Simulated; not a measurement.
Input file:

```yaml
crystal:
  periodic: [false, false, false]
  atoms:
    - {symbol: W, position_ang: [0.000000, 0.000000, 0.000000]}
    - {symbol: W, position_ang: [0.000000, 0.000000, 2.278600]}
basis:
  gaussian: {orbitals: def2-SVP}
magnetization: {spin_polarized: false, initial_magnetization: 8}
correlation: {method: ccsdt_q, electrons: outside_noble_gas}
```

```sh
$ dft run in.yaml --threads 2 --pin off --events-out ev --progress --plain --max-ram 15360MiB --backend cuda --devices 0, --max-vram 18GiB
```

Log:

```
1182 factors; integrals over basis functions are off by at most 2.2e-7 eV
mean field evaluation 1: about -3605.0827 eV, gradient 1.3e1 eV
mean field evaluation 2: about -3605.0963 eV, gradient 1.3e1 eV
mean field evaluation 4: about -3606.0219 eV, gradient 2.0e0 eV
mean field evaluation 8: about -3606.0707 eV, gradient 2.2e-1 eV
mean field evaluation 16: about -3606.0738 eV, gradient 9.1e-3 eV
mean field evaluation 32: about -3606.1072 eV, gradient 5.3e-1 eV
mean field evaluation 64: about -3605.8908 eV, gradient 1.8e0 eV
mean field evaluation 96: about -3606.4399 eV, gradient 1.5e0 eV
mean field evaluation 128: about -3606.6594 eV, gradient 7.0e-4 eV
mean field evaluation 160: about -3606.2824 eV, gradient 3.4e-1 eV
...
cycle  35  -7.40501283 eV  change   -1.9e-6 eV  update   2.9e-6
cycle  36  -7.40501389 eV  change   -1.1e-6 eV  update   2.0e-6
cycle  37  -7.40501402 eV  change   -1.3e-7 eV  update   1.5e-6
cycle  38  -7.40501542 eV  change   -1.4e-6 eV  update   1.2e-6
cycle  39  -7.40501521 eV  change    2.0e-7 eV  update   9.0e-7
cycle  40  -7.40501460 eV  change    6.2e-7 eV  update   6.7e-7
cycle  41  -7.40501433 eV  change    2.7e-7 eV  update   5.1e-7
cycle  42  -7.40501362 eV  change    7.1e-7 eV  update   4.8e-7
cycle  43  -7.40501309 eV  change    5.3e-7 eV  update   3.8e-7
cycle  44  -7.40501290 eV  change    1.8e-7 eV  update   2.7e-7
perturbative correction -0.19757990 eV, -0.0072609274 hartree
WARN: these amplitudes may be one of several solutions (largest doubles amplitude 0.52, level shift 0.00 eV)
Total energy: -3614.26200252 eV, -132.8216787578 hartree
```

Ran on 2 threads of AMD EPYC 7R13 with a shared H100 80 GB, shared host: 18 s wall, 0.92 GiB peak host memory.
